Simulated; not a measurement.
Input file:

```yaml
crystal:
  periodic: [false, false, false]
  atoms:
    - {symbol: C, position_ang: [0.000000, 0.000000, 2.851915]}
    - {symbol: Mg, position_ang: [0.000000, 0.000000, -2.548086]}
    - {symbol: H, position_ang: [0.000000, 0.000000, 3.940699]}
    - {symbol: H, position_ang: [0.000000, 0.000000, -4.244528]}
basis:
  gaussian: {orbitals: STO-3G}
magnetization: {spin_polarized: false, initial_magnetization: 2}
correlation: {active_space: {ras: {orbitals: [3, 2, 5], electrons: 8, max_holes: 3, max_particles: 3}, fixed_orbitals: true}}
output: {forces: true}
```

```sh
$ dft run in.yaml --threads 1 --pin off --events-out ev --progress --plain --max-ram 2393MiB
```

The program prints:

```
166 factors; integrals over basis functions are off by at most 2.1e-4 eV
mean field evaluation 1: about -6398.4582 eV, gradient 1.6e1 eV
mean field evaluation 2: about -6398.5055 eV, gradient 1.6e1 eV
mean field evaluation 4: about -6398.8883 eV, gradient 1.4e1 eV
mean field evaluation 8: about -6403.5436 eV, gradient 3.9e0 eV
mean field evaluation 16: about -6403.7262 eV, gradient 1.5e-5 eV
mean field evaluation 32: about -6399.7839 eV, gradient 4.5e-5 eV
mean field evaluation 64: about -6403.7274 eV, gradient 2.4e-1 eV
mean field -6403.72621568 eV, -235.3325978248 hartree, gradient 5.4e-7 eV, S^2 2.000000; 6 other end points of the search recorded, 0 dependent functions left out
reference -6403.72621568 eV, -235.3325978248 hartree; 11, 9 occupied and 5, 7 virtual orbitals, 166 factors
state -6405.48328664 eV, -235.3971689914 hartree
the calculation of the forces begins
Total energy: -6405.48328664 eV, -235.3971689914 hartree
Atom 0 at     0.000000     0.000000     2.851915 Å, force    -0.000000    -0.000000    -0.484617 eV/Å
Atom 1 at     0.000000     0.000000    -2.548086 Å, force     0.000000    -0.000000    -1.211737 eV/Å
Atom 2 at     0.000000     0.000000     3.940699 Å, force     0.000000     0.000000     0.484974 eV/Å
Atom 3 at     0.000000     0.000000    -4.244528 Å, force    -0.000000     0.000000     1.211380 eV/Å
Dipole moment:     0.000000     0.000000     0.567816 e Å
```

Forces (eV/Å):
```
C    0.000  0.000 -0.485
Mg   0.000  0.000 -1.212
H    0.000  0.000  0.485
H    0.000  0.000  1.211
```

Ran on 1 thread of Arm Neoverse V1, shared host: 0.7 s wall, 0.17 GiB peak host memory.
